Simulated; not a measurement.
Program: an electronic-structure code.

input.yaml

```yaml
crystal:
  periodic: [false, false, false]
  atoms:
    - { symbol: B, position_ang: [-1.432554, -1.042245, 0.356806] }
    - { symbol: O, position_ang: [-0.3102, -0.672651, -0.272927] }
    - { symbol: Si, position_ang: [0.739346, 0.661581, -0.072418] }
    - { symbol: H, position_ang: [-2.041788, -2.060215, 0.045566] }
    - { symbol: H, position_ang: [0.761687, 1.397698, -1.376919] }
    - { symbol: H, position_ang: [0.24877, 1.541966, 1.039383] }
    - { symbol: H, position_ang: [2.096039, 0.105767, 0.235008] }
magnetization:
  spin_polarized: true
  initial_magnetization: 1
basis:
  gaussian: { orbitals: def2-SVP }
hamiltonian:
  xc: pbe
  dispersion: d4
neb:
  order_check: false
  images: 5
  f_tol: 0.03
  max_iterations: 8
  final_atoms:
    - { symbol: B, position_ang: [-0.70492968, -0.37038921, -0.24580209] }
    - { symbol: O, position_ang: [0.36887285, -0.34580405, 0.83167884] }
    - { symbol: Si, position_ang: [1.00159976, 0.75484042, -0.71681123] }
    - { symbol: H, position_ang: [-0.90254152, -1.43389821, -0.79670199] }
    - { symbol: H, position_ang: [-1.5567494, 0.47918966, -0.059813] }
    - { symbol: H, position_ang: [1.01136946, 2.04870503, 0.10422593] }
    - { symbol: H, position_ang: [0.84367853, -1.20074264, 0.83772255] }
  initial_path: idpp
  optimiser: bfgs
```

Run as:

```bash
$ dft run input.yaml --threads 2 --pin off --max-ram 3072MiB --backend cpu --events-out ev --progress --plain --runs-dir out
```

Q: Does this input run?

A: The program refused the input.

```
Error: YAML parse error: error: line 33 column 14: unknown variant `bfgs`, expected one of quadratic_models, fire, lbfgs
  --> <input>:33:14
   |
31 |     - { symbol: H, position_ang: [0.84367853, -1.20074264, 0.83772255] }
32 |   initial_path: idpp
33 |   optimiser: bfgs
   |              ^ unknown variant `bfgs`, expected one of quadratic_models, fire, lbfgs
```

Run time: the PBE-D4/def2-SVP path search behind this (7 atoms in its input) lasted 0.02 s of wall time on 2 threads of Intel Xeon Platinum 8488C (Sapphire Rapids). The host was shared, and the program was a development build.
